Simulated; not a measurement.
Two isomers of C4H5N: A = `C=CCC#N`, B = `N#CC1CC1`.

Calculated with an electronic-structure code (gas phase, PBE0-D4/def2-TZVP geometries, no zero-point term in ΔE). CBS: MP2 limit from def2 TZ/QZ plus the TZ coupled-cluster correction, frozen cores. This one scheme is used for every species. Functionals use def2-TZVPP. One conformer a species, not always the lowest.

A:

```xyz
10

C    -0.7897    0.0501    1.2768
C    -0.1259   -0.7344    0.4446
C     0.5581   -0.2910   -0.8172
C     0.4360    1.1322   -1.0830
N     0.3300    2.2592   -1.2809
H    -0.8920    1.1156    1.0982
H    -1.2547   -0.3533    2.1677
H    -0.0391   -1.7983    0.6469
H     1.6240   -0.5428   -0.7760
H     0.1534   -0.8372   -1.6770
```

B:

```xyz
10

N     2.3237   -0.2108    1.5407
C     1.3748    0.1357    0.9890
C     0.1939    0.5554    0.2988
C    -0.1305   -0.0626   -1.0386
C    -0.9511   -0.4155    0.1503
H    -0.0532    1.6007    0.4387
H    -0.5523    0.5974   -1.7849
H     0.5630   -0.8015   -1.4175
H    -0.8209   -1.3965    0.5873
H    -1.9475   -0.0025    0.2362
```

(1) Which isomer does CCSD(T)/CBS put lower? Give the gap. (An estimate is asked.)

(2) Give E(B) − E(A) in kJ/mol with r2SCAN-D4, PBE0-D4, PBE-D4, MP2/def2-TZVPP, CCSD(T)/def2-TZVPP, B2PLYP, HF/def2-TZVPP. (Estimate.)

Largest T1 diagnostic: 0.012.

## Answers

(1) The program gave: A, by 21.5 kJ/mol.

(2) Computed: r2SCAN-D4 8.0, PBE0-D4 2.5, PBE-D4 7.4, MP2/def2-TZVPP 8.3, CCSD(T)/def2-TZVPP 19.9, B2PLYP 19.9, HF/def2-TZVPP 28.4. None reverses the order clearly.

From PBE to PBE0 (25 % exact exchange), in def2-TZVPP and without D4, E(B) − E(A) moves by −4.8 kJ/mol. In def2-TZVPP, CCSD(T) changes the Hartree–Fock value by −8.6 kJ/mol (the triples alone add +0.6 kJ/mol) and MP2 changes it by −20.1 kJ/mol.

Wall-clock times of runs on species here (10 atoms): PBE-D4/def2-TZVPP single point (2 runs), 1.4 to 3.5 s each; r2SCAN-D4/def2-TZVPP single point (2 runs), 2.8 to 7 s each; PBE0-D4/def2-TZVP relaxation (2 runs), 11 to 30 s each; CCSD(T)/def2-TZVPP single point (2 runs), 63 s to 2.5 min each. They ran on 2 to 4 threads of Arm Neoverse V2 (where recorded). Some hosts were shared, and the program was a development build.
